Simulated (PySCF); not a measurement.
An unknown gives this computed stick spectrum. Computed with PySCF 2.14.0, density-fitted response routines, TDDFT B3LYP/def2-SVPD, vertical, gas phase, core orbitals frozen in the response. Geometries: PBE0-D3(BJ)/def2-SVP, one conformer each.

| state | E (eV) | f | main configurations (H = HOMO, L = LUMO) |
| --- | --- | --- | --- |
| S1 | 6.67 | 0.045 | H→L+1 (76%), H→L (21%) |
| S2 | 7.01 | 0.238 | H→L (52%), H→L+3 (22%), H→L+1 (17%) |
| S3 | 7.11 | 0.0069 | H→L+2 (94%) |
| S4 | 7.38 | 0.032 | H→L+3 (45%), H→L+4 (40%) |
| S5 | 7.48 | 0.0094 | H-2→L (58%), H-1→L (12%), H-2→L+4 (11%) |
| S6 | 7.59 | 0.0096 | H-1→L (62%), H-2→L (13%) |
| S7 | 7.63 | 0.200 | H→L+4 (45%), H→L+3 (23%), H→L (18%) |
| S8 | 7.73 | 0.0034 | H→L+5 (88%) |
| S9 | 7.93 | 0.0018 | H-1→L+2 (71%) |
| S10 | 8.13 | 0.0020 | H-2→L+2 (27%), H-4→L (23%), H-1→L+4 (16%) |

Orbital energies (eV): HOMO-3 -9.95, HOMO-2 -9.14, HOMO-1 -9.11, HOMO -7.54, LUMO -0.44, LUMO+1 0.14, LUMO+2 0.52.

Question: Which structure fits? All have the formula C5H7N.
A. `C=N[C@]12C[C@H]1C2`
B. `C=CC(=N)C=C`
C. `C/C=C\CC#N`
D. `[H]/N=C\[C@]12C[C@H]1C2`
E. `[H]/N=C/[C@]12C[C@H]1C2`

Answer: C. Its S1, at 6.67 eV, is the highest among the candidates; the nearest of the others has S1 at 5.24 eV. S1 is HOMO→LUMO+1 (76%), HOMO→LUMO (21%). Löwdin shares by element: HOMO carbon 84% or more (atoms not listed hold the other 16%); LUMO carbon 71% or more (atoms not listed hold the other 29%). At the same level the other candidates give, for their lowest levels:
- `C=CC(=N)C=C`: 4.01 eV (f 0.002); 4.75 eV (f 0.048); 5.29 eV (f 0.177); 6.21 eV (f 0.013); 6.46 eV (f 0.347); T1 2.91 eV; HOMO -7.13, LUMO -2.14 eV
- `[H]/N=C/[C@]12C[C@H]1C2`: 5.24 eV (f 0.004); 5.83 eV (f 0.303); 6.47 eV (f 0.020); 6.93 eV (f 0.015); 6.97 eV (f 0.015); T1 4.21 eV; HOMO -6.84, LUMO -0.64 eV
- `[H]/N=C\[C@]12C[C@H]1C2`: 5.23 eV (f 0.004); 6.04 eV (f 0.294); 6.64 eV (f 0.029); 6.96 eV (f 0.005); 7.05 eV (f 0.007); T1 4.36 eV; HOMO -7.04, LUMO -0.63 eV
- `C=N[C@]12C[C@H]1C2`: 4.74 eV (f 0.032); 5.56 eV (f 0.261); 6.31 eV (f 0.024); 6.74 eV (f 0.011); 6.92 eV (f 0.019); T1 3.77 eV; HOMO -6.54, LUMO -0.81 eV

The values belong to the conformer `[CH3:1]/[CH:2]=[CH:3]\[CH2:4][C:5]#[N:6]`: C2–C3–C4–C5 -122°.
Triplets come from the Tamm–Dancoff approximation.

Timing: 5 timed runs behind this (TDDFT B3LYP/def2-SVPD; inputs of 13 atoms) needed 48 s to 2.4 min of wall time each (median 58 s), on one thread of Intel Xeon Platinum 8375C (where recorded). Some hosts were shared, so the times are rough.
